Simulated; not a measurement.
Input file:

```yaml
crystal:
  periodic: [false, false, false]
  atoms:
    - {symbol: Al, position_ang: [0.000000, 0.000000, 0.000000]}
    - {symbol: Li, position_ang: [0.000000, 0.000000, 9.141000]}
basis:
  gaussian: {orbitals: STO-3G}
magnetization: {spin_polarized: false, initial_magnetization: 2}
correlation: {method: sc_nevpt2, electrons: valence, active_space: {window: {electrons: 4, orbitals: 4}, states: [{multiplicity: 4, weights: [0]}]}}
accuracy: high
```

```sh
$ dft run in.yaml --threads 1 --pin off --events-out ev --progress --plain --max-ram 2393MiB
```

Question: One thing in this input was set wrong on purpose, beside settings that are merely unusual. What is the gravest fault, and what does the program do?

Answer: Impossible set of states or weights. How the run ends: refused.
```
Error: set 0 asks for 1 states and needs as many positive weights; it has [0.0]
```

The run behind this (2 atoms in its input) lasted 0.03 s of wall time on one thread of Arm Neoverse V2. The host was shared, and the program was a development build.
